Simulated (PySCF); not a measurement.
# SiHCl (SMILES [SiH]Cl) at 5 levels

Wanted: a comparison of 5 runs (HF/STO-3G, HF/3-21G, HF/def2-SVP, TPSS/STO-3G, B3LYP/6-31G*) of SiHCl. 

Program for the calculation: PySCF 2.14.0.

### Step 1. Starting point

The species is SiHCl (3 atoms), meant as a singlet with charge 0. As SMILES, `[SiH]Cl`. The coordinates come from a PBE0-D4/def2-TZVP relaxation.

Bond lengths: Si1–Cl2 2.077 Å, Si1–H3 1.529 Å. Angles: Cl2–Si1–H3 94.7°.

### Step 2. Energy and gradient at HF/STO-3G (run 1)

calc.py

```python
# [SiH]Cl
from pyscf import gto, scf

mol = gto.Mole()
mol.atom = [
    ('Si', (-0.548300, 0.570970, -0.233910)),
    ('Cl', (1.275420, 0.352820, 0.736230)),
    ('H', (-0.727130, -0.923790, -0.502320)),
]
mol.charge = 0
mol.verbose = 4
mol.basis = 'sto-3g'
mol.max_memory = 1860
mol.build()

myscf = scf.RHF(mol)
myscf.conv_tol = 1e-10
myscf.kernel()
if not myscf.converged:
    myscf = myscf.newton().run(myscf.mo_coeff, myscf.mo_occ)

energy = myscf.e_tot
print('Final energy', energy)
grad = myscf.nuc_grad_method().kernel()
myscf.analyze()
```

Run with:

```sh
OMP_NUM_THREADS=1 python calc.py
```

The log of the run:

```text
PySCF version 2.14.0

[... 54 lines left out ...]
Final energy -740.756388664603
[... 14 lines left out ...]
Two-electron Coulomb Energy =          405.754000788927328
[... 6 lines left out ...]
MO #4   energy= -7.74224270442619  occ= 2
[... 4 lines left out ...]
MO #9   energy= -4.0033578394775   occ= 2
[... 4 lines left out ...]
MO #14  energy= -0.380047974235409 occ= 2
[... 4 lines left out ...]
MO #19  energy= 0.504477375257037  occ= 0
[... 25 lines left out ...]
Dipole moment(X, Y, Z, Debye): -2.60926,  0.19052, -1.40191
```

It took 2.3 s on 1 thread of Intel Xeon at 2.50GHz (Skylake/Cascade Lake), shared host; peak memory 0.12 GiB.

### Step 3. Energy and forces at HF/3-21G (run 2)

input.py

```python
# [SiH]Cl
import pyscf.grad
from pyscf import gto

system = gto.M(
    atom=[
    ('Si', (-0.548300, 0.570970, -0.233910)),
    ('Cl', (1.275420, 0.352820, 0.736230)),
    ('H', (-0.727130, -0.923790, -0.502320)),
],
    spin=0,
    max_memory=1860,
    basis='3-21g',
    verbose=3,
)

mf = system.RHF()
mf.conv_tol = 1e-10
mf.kernel()
if not mf.converged:
    mf = mf.newton().run(mf.mo_coeff, mf.mo_occ)

e_tot = mf.e_tot
print('E(%s) = %.9f' % ('HF', e_tot))
grad = mf.Gradients().kernel()
dip = mf.dip_moment()
pop, q = mf.mulliken_pop()
```

Run with:

```sh
OMP_NUM_THREADS=1 python input.py
```

The log of the run:

```text
converged SCF energy = -745.265279897055
E(HF) = -745.265279897
--------------- RHF gradients ---------------
         x                y                z
0 Si     0.0415049700    -0.0019846505     0.0224194390
1 Cl    -0.0434944050     0.0034303119    -0.0233397061
2 H     0.0019894350    -0.0014456614     0.0009202670
----------------------------------------------
Dipole moment(X, Y, Z, Debye): -2.14685, -0.28956, -1.20448
 ** Mulliken pop  **
pop of  0 Si 1s           1.99897
pop of  0 Si 2s           1.98248
pop of  0 Si 3s           0.87838
pop of  0 Si 4s           0.91443
pop of  0 Si 2px          1.95191
pop of  0 Si 2py          1.96113
pop of  0 Si 2pz          1.94727
pop of  0 Si 3px          0.34569
pop of  0 Si 3py          0.62190
pop of  0 Si 3pz          0.17607
pop of  0 Si 4px          0.05758
pop of  0 Si 4py          0.38366
pop of  0 Si 4pz          0.05287
pop of  1 Cl 1s           1.99862
pop of  1 Cl 2s           1.95962
pop of  1 Cl 3s           1.10756
pop of  1 Cl 4s           0.94861
pop of  1 Cl 2px          1.96630
pop of  1 Cl 2py          1.97156
pop of  1 Cl 2pz          1.96831
pop of  1 Cl 3px          0.94313
pop of  1 Cl 3py          1.09012
pop of  1 Cl 3pz          0.98675
pop of  1 Cl 4px          0.77618
pop of  1 Cl 4py          0.91365
pop of  1 Cl 4pz          0.87370
pop of  2 H 1s            0.42296
pop of  2 H 2s            0.80057
 ** Mulliken atomic charges  **
charge of    0Si =      0.72765
charge of    1Cl =     -0.50412
charge of    2H =     -0.22353
```

Run time: 2.1 s. Hardware: 1 thread of Intel Xeon at 2.50GHz (Skylake/Cascade Lake), shared host; peak memory 0.12 GiB.

Runs 3 to 4 aren't shown in full; the table further down has their settings and results.

### Step 4. Energy and forces at B3LYP/6-31G(d) (Cartesian functions) (run 5)

calc.py

```python
# [SiH]Cl
import pyscf.grad
from pyscf import gto, dft

molecule = gto.Mole()
molecule.atom = 'Si -0.548300 0.570970 -0.233910; Cl 1.275420 0.352820 0.736230; H -0.727130 -0.923790 -0.502320'
molecule.spin = 0
molecule.basis = '6-31g*'
molecule.max_memory = 1860
molecule.cart = True
molecule.verbose = 4
molecule.build()

mf = dft.RKS(molecule)
mf.xc = 'b3lyp'
mf.conv_tol = 1e-10
mf.grids.level = 5
mf.kernel()
if not mf.converged:
    mf = mf.newton().run(mf.mo_coeff, mf.mo_occ)

e_final = mf.e_tot
print('Final energy', e_final)
grad = mf.Gradients().kernel()
mf.analyze()
```

Run with:

```sh
OMP_NUM_THREADS=1 python calc.py
```

The log of the run:

```text
PySCF version 2.14.0

[... 83 lines left out ...]
Total Energy =                        -750.279262887237223
[... 10 lines left out ...]
MO #4   energy= -7.22562532803856  occ= 2
[... 8 lines left out ...]
MO #13  energy= -0.38504525555352  occ= 2
[... 8 lines left out ...]
MO #22  energy= 0.23408866344071   occ= 0
[... 8 lines left out ...]
MO #31  energy= 0.660688966960706  occ= 0
[... 8 lines left out ...]
MO #40  energy= 4.23790697410225   occ= 0
[... 46 lines left out ...]
Dipole moment(X, Y, Z, Debye): -1.07239, -0.24914, -0.61360
```

It took 9 s on 1 thread of Intel Xeon at 2.50GHz (Skylake/Cascade Lake), shared host; peak memory 0.43 GiB.

### Step 5. All runs side by side

| run | level | integration grid | Cartesian functions | energy (Eh) | dipole moment (D) | HOMO energy (eV) | LUMO energy (eV) | wall time |
| --- | --- | --- | --- | --- | --- | --- | --- | --- |
| 1 | HF/STO-3G | – | no | -740.756389 | 2.97 | -7.31 | 4.76 | 2.3 s |
| 2 | HF/3-21G | – | no | -745.265280 | 2.48 | -9.74 | -0.20 | 2.1 s |
| 3 | HF/def2-SVP | – | no | -748.767044 | 1.31 | -9.43 | 0.36 | 2.9 s |
| 4 | TPSS/STO-3G | 5 | no | -741.931616 | 2.16 | -3.39 | -0.52 | 8.1 s |
| 5 | B3LYP/6-31G* (Cartesian functions) | 5 | yes | -750.279263 | 1.26 | -6.80 | -3.17 | 9 s |

### Step 6. What came out

```
                       quantity          value
            run 5: total energy  -750.27926 Eh
           run 5: dipole moment         1.26 D
             run 5: HOMO energy       -6.80 eV
             run 5: LUMO energy       -3.17 eV
           run 5: HOMO–LUMO gap        3.63 eV
run 5: largest force on an atom     0.546 eV/Å
```

What this shows: The dipole moment (its size) runs from 1.26 D (B3LYP/6-31G*) to 2.97 D (HF/STO-3G). The two ends differ in method and basis. The HOMO–LUMO gap runs from 2.87 eV (TPSS/STO-3G) to 12.07 eV (HF/STO-3G). Exact exchange widens orbital gaps. Totals of different functionals can't be ranked against each other. In runs 1, 4 the basis is minimal, so the values are rough. All runs together took 24 s, the longest 9 s.
